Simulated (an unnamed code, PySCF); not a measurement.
Species: chloro-tris(methylsulfanyl)silane, C₃H₉ClS₃Si (charge 0, singlet). SMILES: CS[Si](Cl)(SC)SC
Geometry from a B3LYP-D3(BJ)/def2-TZVP (unnamed code) optimisation:
```xyz
17

C      3.0445     0.1745     0.0691
S      1.6655     0.8067     1.1002
Si    -0.0071    -0.0186     0.0981
Cl     0.1408     0.3694    -1.9479
S     -0.0572    -2.1103     0.4226
C     -1.3438    -2.6251    -0.7790
S     -1.7806     0.8518     0.8596
C     -1.6623     2.5512     0.1795
H      2.9794     0.5763    -0.9387
H      3.0359    -0.9122     0.0426
H      3.9609     0.5193     0.5432
H     -1.4688    -3.6980    -0.6490
H     -2.2849    -2.1220    -0.5715
H     -1.0200    -2.4141    -1.7948
H     -1.6962     2.5280    -0.9066
H     -0.7501     3.0364     0.5176
H     -2.5251     3.0921     0.5622
```
Charge 0, spin multiplicity 1.


Quantity: enthalpy of formation at 298 K (from the atomisation energy, B3LYP-D3(BJ)/def2-TZVP harmonic zero-point and thermal terms from PySCF, and the atoms' enthalpies of formation in the G2/97 table, which holds older values for B and Si; no spin-orbit terms, and no core term in the frozen-core levels), in kJ/mol. Valence correlation only, unless marked. UHF or UKS for open shells. No spin-orbit coupling. No relativistic terms. The coupled-cluster limit lacks core correlation, which all-electron functionals hold. CBS marks a two-point X^-3 extrapolation of the correlation energy; Hartree-Fock from the larger set. [CCSD(T)-MP2]/basis is that difference in the basis named.

```json
[
 {"level": "HF/cc-pV(D+d)Z", "program": "unnamed code", "enthalpy of formation at 298 K (kJ/mol)": "1362.2"},
 {"level": "HF/aug-cc-pV(Q+d)Z", "program": "unnamed code", "enthalpy of formation at 298 K (kJ/mol)": "1261.8"},
 {"level": "B97M-V/def2-TZVPD", "program": "unnamed code", "enthalpy of formation at 298 K (kJ/mol)": "-435.1"},
 {"level": "B3LYP/def2-TZVPD", "program": "unnamed code", "enthalpy of formation at 298 K (kJ/mol)": "-256.7"},
 {"level": "PBE0-D3(BJ)/def2-TZVP", "program": "unnamed code + dftd3", "enthalpy of formation at 298 K (kJ/mol)": "-430.5"},
 {"level": "PBE0/def2-TZVP", "program": "unnamed code", "enthalpy of formation at 298 K (kJ/mol)": "-372.0"},
 {"level": "PBE0/def2-TZVPD", "program": "unnamed code", "enthalpy of formation at 298 K (kJ/mol)": "-372.1"}
]
```

### Question
Estimate the value at RI-MP2/CBS(aug-cc-pV(T+d)Z,aug-cc-pV(Q+d)Z)+[CCSD(T)-MP2]/aug-cc-pV(T+d)Z as computed with the unnamed code.

### Answer
-398.3 kJ/mol
